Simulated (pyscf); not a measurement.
Single points on ωB97X-D3(BJ)/def2-SVP structures (PySCF, gas phase).

Estimate the classical barrier height and the reaction energy of HO–SiH₂–O–Hf(Cl)(Cl)–Cl + H₂ → HO–SiH₃ + HO–Hf(Cl)(Cl)–Cl at ωB97M-D3(BJ)/def2-TZVP. The step runs on the singlet surface, breaks Hf–O, H–H, O–Si and forms H–O, Hf–O, H–Si; take the separated reactants as zero.

ΔE‡ = 38.1 kcal/mol, ΔE = +25.6 kcal/mol. Zero-point energy shifts the barrier by +2.8 kcal/mol. It is a multi-bond step, with an imaginary mode of 1561i cm⁻¹. On the reactant side the descent ends in a weak adduct with H₂, in which the Hf–O and Hf–Si contacts are those inside the hafnium molecule itself, 1.3 kcal/mol under the separated species and 40.5 kcal/mol under the saddle at ωB97X-D3(BJ)/def2-TZVP. On the product side the descent ends in an adduct with a Hf–O contact, 19.7 kcal/mol under the separated species and 27.3 kcal/mol under the saddle at ωB97X-D3(BJ)/def2-TZVP. What is counted as formed (Hf–O) is already present as a longer, dative contact inside the reactant molecule, before H₂ arrives. What is counted as broken (Hf–O) persists as a longer contact in the product adduct; parting that adduct is a step of its own. At the saddle there is also a short H–Si contact that neither side keeps. HO–SiH₂–O–Hf(Cl)(Cl)–Cl is closed by a dative Hf–O contact, which also brings Si close to Hf. Its structure keeps a small imaginary mode of 27i cm⁻¹, so it is not a strict minimum. This is the saddle that the search found; another between the same sides may lie lower. Elements past Kr carry the def2 core potentials, without spin-orbit coupling.
